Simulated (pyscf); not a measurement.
Optimised with ωB97X-D3(BJ)/def2-SVP in PySCF.

Problem. Estimate the classical barrier height and the reaction energy of HO–Zn–OH + H₂ → H₂O + HO–ZnH at ωB97M-D3(BJ)/def2-TZVP. The step runs on the singlet surface, breaks O–Zn, H–H and forms H–O, H–Zn; take the separated reactants as zero.

Solution. ΔE‡ = 0.99 eV, ΔE = +0.03 eV. Zero-point energy shifts the barrier by +0.09 eV. It is a four-centre exchange, with an imaginary mode of 1231i cm⁻¹. On the product side the descent ends in an adduct with a O–Zn contact (not fully relaxed), 0.59 eV under the separated species and 1.49 eV under the saddle at ωB97X-D3(BJ)/def2-TZVP. What is counted as broken (O–Zn) persists as a longer contact in the product adduct; parting that adduct is a step of its own. At the saddle there is also a short H–Zn contact that neither side keeps. This is the saddle that the search found; another between the same sides may lie lower. Elements up to Kr have no core potential and no relativistic terms here.
